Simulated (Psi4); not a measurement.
# HF/def2-SVP run of C2H5NO (Acetaldoxime)

Aim: the energy change on altering one bond length of C2H5NO (Acetaldoxime) at HF/def2-SVP, from 2 runs. 

The results are computed with Psi4 1.11.

2 further runs of the same task are left out: 2 set aside as unsound or not needed.

## (1) The system as given

C2H5NO: 9 atoms, total charge 0, spin state singlet. SMILES: `C/C=N/O`. The shape is that of a PBE0-D4/def2-TZVP optimisation. This is one conformer, not always the lowest.

Bond lengths: C1–C2 1.484 Å, C2–N3 1.265 Å, N3–O4 1.386 Å, C1–H5 1.094 Å, C1–H6 1.090 Å, C1–H7 1.094 Å, C2–H8 1.092 Å, O4–H9 0.961 Å. Some angles: C1–C2–N3 120.1°, C2–N3–O4 111.8°, C1–C2–H8 119.8°, N3–C2–H8 120.1°, C2–C1–H5 110.7°, C2–C1–H6 110.4°, C2–C1–H7 110.7°, N3–O4–H9 102.9°, H5–C1–H6 109.0°, H5–C1–H7 107.0°.

## (2) A single-point energy at HF/def2-SVP

Contents of calc.inp:

```
memory 1600 MB

molecule {
  0 1
  C     -0.999280     0.587920     0.688160
  C     -0.158930    -0.219510    -0.230580
  N      1.101880    -0.122630    -0.187900
  O      1.712900    -0.949740    -1.116540
  H     -1.619700    -0.060530     1.313900
  H     -0.373670     1.207730     1.329990
  H     -1.679180     1.232480     0.123170
  H     -0.631750    -0.898110    -0.944170
  H      2.647720    -0.777630    -0.976020
  symmetry c1
}

set basis def2-SVP
set puream true
set e_convergence 1e-09
set d_convergence 1e-08
set scf_type pk

e_tot, wfn = energy("hf", return_wfn=True)
oeprop(wfn, "DIPOLE", "QUADRUPOLE", "MAYER_INDICES")
```

The run is started by

```sh
$ psi4 -n 1 calc.inp calc.out
```

calc.out:

```text
[...]
  Running in c1 symmetry.
[...]
  Nuclear repulsion =  118.021263467320495
[...]
  Multiplicity = 1
[...]
  Nalpha       = 16
  Nbeta        = 16
[...]
    Number of basis functions: 81
[...]
   @RHF iter   1:  -207.64029692451149   -7.09709e-01   4.67145e-03 ADIIS/DIIS
[...]
   @RHF iter  13:  -207.72871911764634   -1.44951e-12   3.11445e-09 DIIS
[...]
    Orbital Energies [Eh]
    ---------------------
    Doubly Occupied:
       1A    -20.582890     2A    -15.613054     3A    -11.274658
       4A    -11.238207     5A     -1.409734     6A     -1.151253
       7A     -0.973358     8A     -0.769184     9A     -0.719688
      10A     -0.652182    11A     -0.606969    12A     -0.567579
      13A     -0.565893    14A     -0.543820    15A     -0.437838
      16A     -0.385789
[...]
  @RHF Final Energy:  -207.72871911764634
   => Energetics <=
    Nuclear Repulsion Energy =            118.0212634673204946
    One-Electron Energy =                -516.5157727839382460
    Two-Electron Energy =                 190.7657901989713878
    Total Energy =                       -207.7287191176463352
[...]
 Multipole Moments:
 ------------------------------------------------------------------------------------
     Multipole            Electronic (a.u.)      Nuclear  (a.u.)        Total (a.u.)
 ------------------------------------------------------------------------------------
 L = 1.  Multiply by 2.5417464519 to convert [e a0] to [Debye]
 Dipole X            :          3.3879044           -3.7131397           -0.3252353
 Dipole Y            :         -1.4881981            1.5912147            0.1030166
 Dipole Z            :         -1.7846357            1.9126704            0.1280347
 Magnitude           :                                                    0.3643944
 L = 2.  Multiply by 1.3450342976 to convert [e a0^2] to [Debye ang]
 Quadrupole XX       :       -178.2304611          164.6209760          -13.6094851
 Quadrupole XY       :         67.4744727          -67.9340982           -0.4596255
[...]
```

Wall time 1.3 s (1 thread of AMD EPYC 9R45 (Zen 5), shared host); peak memory 0.26 GiB.

## (3) The distorted shape: energy and gradient at HF/def2-SVP

Contents of c2h5no.py:

```python
import psi4

psi4.set_memory('1600 MB')
psi4.set_num_threads(1)
psi4.core.set_output_file('c2h5no.out', False)

molecule = psi4.geometry("""
0 1
C     -2.47949642     0.52535709     0.69397735
C     -0.89146507    -1.00046447    -1.04218963
N      1.49112052    -0.81738781    -0.96153612
O      2.64578098    -2.38039918    -2.71641138
H     -3.65192030    -0.70003581     1.87645458
H     -0.70613396     2.28227893     2.51331685
H     -3.76432121     1.74339896    -0.37369901
H     -1.78496538    -2.28283262    -2.39067929
H      4.41233476    -2.05515842    -2.45086707
units bohr
symmetry c1
""")

options = {'basis': 'def2-SVP', 'reference': 'rhf', 'puream': True, 'e_convergence': 1e-09, 'd_convergence': 1e-08, 'scf_type': 'pk'}
psi4.set_options(options)

E, wfn = psi4.gradient("hf", return_wfn=True)
psi4.oeprop(wfn, "MULLIKEN_CHARGES", "DIPOLE", "MAYER_INDICES")
print('gradient / Eh bohr^-1')
print(E.np.round(6))
print(f'energy = {wfn.energy():.10f} Eh')
```

The run is started by

```sh
$ python c2h5no.py
```

c2h5no.out:

```text
[...]
  Running in c1 symmetry.
[...]
  Nuclear repulsion =  116.460086707361356
[...]
  Multiplicity = 1
[...]
  Nalpha       = 16
  Nbeta        = 16
[...]
    Number of basis functions: 81
[...]
   @RHF iter   1:  -207.54545351466570   -8.78514e-01   4.63090e-03 ADIIS/DIIS
[...]
   @RHF iter  13:  -207.64259262355810   -1.39266e-12   3.58680e-09 DIIS
[...]
    Orbital Energies [Eh]
    ---------------------
    Doubly Occupied:
       1A    -20.585674     2A    -15.617550     3A    -11.286626
       4A    -11.281147     5A     -1.412957     6A     -1.153501
       7A     -0.962204     8A     -0.762398     9A     -0.723250
      10A     -0.647142    11A     -0.613231    12A     -0.575661
      13A     -0.573364    14A     -0.443144    15A     -0.436614
      16A     -0.389426
[...]
  @RHF Final Energy:  -207.64259262355810
   => Energetics <=
    Nuclear Repulsion Energy =            116.4600867073613557
    One-Electron Energy =                -513.2775804261489156
    Two-Electron Energy =                 189.1749010952294441
    Total Energy =                       -207.6425926235581016
[...]
  -Total Gradient:
     Atom            X                  Y                   Z
    ------   -----------------  -----------------  -----------------
       1       -0.037088295549    -0.047293948232    -0.049512741496
       2       -0.035958539603    -0.007544989727    -0.006410801861
       3        0.017400497929     0.017518657922     0.018165030920
       4       -0.012500107705    -0.016713784730    -0.017531335690
       5       -0.005928250793    -0.005099552794    -0.005193643824
       6        0.061634525650     0.060527405822     0.062651150051
       7       -0.005927516489    -0.005056892970    -0.005234036114
       8        0.000379692087    -0.001887453335    -0.002069063667
       9        0.017987994473     0.005550558045     0.005135441681
[...]
 Multipole Moments:
 ------------------------------------------------------------------------------------
     Multipole            Electronic (a.u.)      Nuclear  (a.u.)        Total (a.u.)
 ------------------------------------------------------------------------------------
 L = 1.  Multiply by 2.5417464519 to convert [e a0] to [Debye]
 Dipole X            :          3.0704998           -3.4449278           -0.3744280
 Dipole Y            :         -1.8887963            1.8569400           -0.0318562
 Dipole Z            :         -2.2037933            2.1878359           -0.0159574
 Magnitude           :                                                    0.3761194
[...]
  Mulliken Charges: (a.u.)
   Center  Symbol    Alpha    Beta     Spin     Total
       1     C     3.06082  3.06082  0.00000 -0.12164
       2     C     2.97395  2.97395  0.00000  0.05209
       3     N     3.54435  3.54435  0.00000 -0.08871
       4     O     4.16017  4.16017  0.00000 -0.32033
       5     H     0.46431  0.46431  0.00000  0.07137
       6     H     0.46985  0.46985  0.00000  0.06030
       7     H     0.46432  0.46432  0.00000  0.07136
       8     H     0.46654  0.46654  0.00000  0.06692
       9     H     0.39568  0.39568  0.00000  0.20863
   Total alpha = 16.00000, Total beta = 16.00000, Total charge = -0.00000
[...]
```

On the terminal:

```text
gradient / Eh bohr^-1
[[-0.037088 -0.047294 -0.049513]
 [-0.035959 -0.007545 -0.006411]
 [ 0.0174    0.017519  0.018165]
 [-0.0125   -0.016714 -0.017531]
 [-0.005928 -0.0051   -0.005194]
 [ 0.061635  0.060527  0.062651]
 [-0.005928 -0.005057 -0.005234]
 [ 0.00038  -0.001887 -0.002069]
 [ 0.017988  0.005551  0.005135]]
energy = -207.6425926236 Eh
```

It took 2.1 s on 1 thread of AMD EPYC 9R45 (Zen 5), shared host; peak memory 0.27 GiB.

## (4) Results

Level: HF/def2-SVP.

```
                                                         quantity          value
                                        first shape: total energy  -207.72872 Eh
                                       first shape: dipole moment         0.93 D
                                         first shape: HOMO energy      -10.50 eV
                                         first shape: LUMO energy        4.66 eV
                                       first shape: HOMO–LUMO gap       15.16 eV
                                    distorted shape: total energy  -207.64259 Eh
                                   distorted shape: dipole moment         0.96 D
                                     distorted shape: HOMO energy      -10.60 eV
                                     distorted shape: LUMO energy        3.63 eV
                                   distorted shape: HOMO–LUMO gap       14.23 eV
                        distorted shape: largest force on an atom     5.487 eV/Å
energy change with the C1–H6 bond stretched from 1.090 to 1.635 Å       2.344 eV
```

What this shows: With the C1–H6 bond stretched from 1.090 to 1.635 Å the energy rises by 2.34 eV (226 kJ/mol). The first shape isn't relaxed at this level, so the change isn't measured from a minimum.
